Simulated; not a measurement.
C₃HNO, SMILES `N#CC=C=O`, relaxed with RKS PBE0-D4/def2-TZVP in the Gaussian-basis code of the program from a PBE-D4/def2-SVP geometry. The force threshold is 0.005 eV/Å; the program also tests the step.

Charge 0, multiplicity 1.

Start:

```xyz
6

N    -1.555    0.774   -1.665
C    -0.786    0.555   -0.802
C     0.143    0.328    0.247
C     0.627   -0.888    0.538
O     1.064   -1.933    0.815
H     0.507    1.165    0.866
```

Question: By how much does the energy fall, and how many steps does the optimiser take? (Best estimate.)

Answer: Computed: 7.21 kJ/mol, in 6 steps, 1 of them rejected.

Question: Which bonds change most? (Estimate.)

Answer: The calculation gave: N1–C2 from 1.176 to 1.153 Å; C4–O5 from 1.167 to 1.147 Å; C3–H6 from 1.103 to 1.083 Å; C3–C4 from 1.340 to 1.322 Å.

Question: Give the relaxed structure. (Best estimate.)

Answer: The calculation gave: 
```xyz
6

N    -1.527    0.736   -1.640
C    -0.772    0.544   -0.790
C     0.150    0.337    0.255
C     0.615   -0.870    0.528
O     1.031   -1.908    0.782
H     0.504    1.161    0.864
```

Wall times of runs on this molecule (6 atoms): PBE0-D4/def2-SVP single point, 0.45 s; PBE0-D4/def2-TZVP relaxation, 11 s; PBE0-D4/def2-TZVP vibrational analysis, 32 s. They ran on 4 threads of Arm Neoverse V1. The hosts were shared with other jobs. The program was a development build.
